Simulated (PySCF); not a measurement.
Compound: C3H4Cl (doublet state).
Z-matrix (Å and degrees, GFN2-xTB geometry), rows numbered from 1:
```
C 
C   1  1.2863
C   2  1.3862  1  158.34
Cl  3  1.9592  2  111.25  1     0.34
H   1  1.0876  2  122.90  3    -0.28
H   1  1.0806  2  122.51  3   179.81
H   3  1.0862  2  114.57  1   114.46
H   3  1.0863  2  114.54  1  -113.65
```

The hyperfine couplings belong to this conformer and change with its torsions.

The species is `C=[C]CCl` [radical].

Computed, not measured: UKS B3LYP, pcH-1 on C Cl H, non-relativistic, mean-field spin-orbit, GIAO in PySCF. Geometry: GFN2-xTB, one conformer, isolated molecule. Couplings are sensitive to structure, and on GFN2-xTB geometries they can be far from those on DFT ones. No stability test was run, so a lower SCF solution isn't excluded.

(1) What is the g tensor, term by term?

(2) Average each term over the three axes. Which is largest in size?

(3) At 9.68 GHz, how far is the centre of the isotropic spectrum from where a free electron (g = 2.002319) resonates?

(4) What are the electron Larmor frequencies g μB B/h along the three axes at 1200 mT?

(5) In a frozen sample, at which fields do the three g values resonate at 9.5, 34, 94 and 263 GHz (hyperfine left aside), and which band first spreads them over more than twice a line width of 0.5 mT?

Answers

(1) 
| Δg (ppt) | 1 | 2 | 3 |
| --- | --- | --- | --- |
| relativistic mass correction | -0.19 | -0.19 | -0.19 |
| gauge correction | 0.00 | 0.02 | 0.02 |
| orbital Zeeman/spin–orbit | -0.18 | 5.02 | 5.58 |
| total | -0.37 | 4.84 | 5.40 |

So g = 2.00195, 2.00716, 2.00772 and g_iso = 2.00561; the tensor is close to axial: the two nearest values differ by 10 % of g3 − g1. 

(2) The orbital-Zeeman/spin–orbit term 3.47, the mass correction -0.19 and the gauge correction 0.01 ppt, for a total of 3.29 ppt. The orbital-Zeeman/spin–orbit term is the largest in size. The mass correction is the same along every axis, so the anisotropy comes from the other two: their spans along these axes are 0.02 (gauge) and 5.75 ppt (orbital Zeeman/spin–orbit).

(3) B = hν/(g μB) with μB/h = 13.99624 MHz/mT gives 345.41 mT for the free electron and 344.84 mT at g_iso, 0.57 mT lower.

(4) 33.6238, 33.7113, 33.7207 GHz for g1, g2 and g3, a range of 96.9 MHz.

(5) 
| band | GHz | B(g3) mT | B(g2) mT | B(g1) mT | spread mT |
| --- | --- | --- | --- | --- | --- |
| X | 9.5 | 338.07 | 338.17 | 339.05 | 0.97 |
| Q | 34.0 | 1209.94 | 1210.28 | 1213.43 | 3.49 |
| W | 94.0 | 3345.13 | 3346.06 | 3354.77 | 9.64 |
| J | 263.0 | 9359.25 | 9361.84 | 9386.22 | 26.97 |

The spread grows in proportion to the frequency. Q band is the first where it exceeds 1.0 mT.

Largest spin populations (Mulliken): C2 (+0.84), Cl4 (+0.23), C1 (-0.15) and H5 (+0.08). The positive populations add up to 1.21 and the negative ones to -0.21, together 2S = 1.

The HOMO–LUMO gaps are 6.12 eV among the α and 4.62 eV among the β orbitals.

The PySCF run behind this (8 atoms in its input) took 14 s of wall time on one thread of Arm Neoverse V2, with a peak memory of 0.5 GiB. The host was shared with other jobs.
